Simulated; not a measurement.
A made-up structure of C2H3S2 (charge +1), closed shell:

```xyz
7
angstrom
S 0.0497 -2.0064 1.2753
C -0.2305 -0.8576 0.1750
C 0.3931 0.4247 0.3185
S 0.2361 1.7175 -0.6823
H -0.8839 -1.0177 -0.6840
H 0.3892 -3.2193 1.7882
H -0.6104 1.1568 -1.5789
```

It is relaxed with PBE-D4/def2-SVP and then PBE0-D4/def2-TZVP. Atoms count as bonded within 1.22 times the sum of their covalent radii (H–H: 0.88 Å). The end point is not checked to be a true minimum.

**Question.** Does its bonding change? (A judgement: the text doesn't fix the answer.)

**Answer.** Computed: No: no bond forms or breaks.

Where it ends: The first stage lowers the energy by 4.34 eV in 19 steps. It ends as C₂H₃S₂ ([SH][C][CH][SH]), total charge +1:
```
7
angstrom
S 0.8060 -1.9120 1.2619
C -0.3262 -0.9855 0.3621
C -0.1493 0.1910 -0.1684
S -0.0668 1.7079 -0.5969
H -1.3145 -1.4152 0.1770
H -0.0220 -2.9552 1.4422
H 0.4160 1.5671 -1.8661
```

Labels in which every atom is bracketed show which atoms are joined, not bond orders.

For scale, one of the runs: PBE0-D4/def2-TZVP relaxation, 154 basis functions, launched by `dft run in.yaml --threads 2 --pin off --events-out ev --progress --plain --max-ram 4352MiB`. Hardware: 2 CPU threads of an Arm Neoverse V2, shared host. Wall time about 34 s.
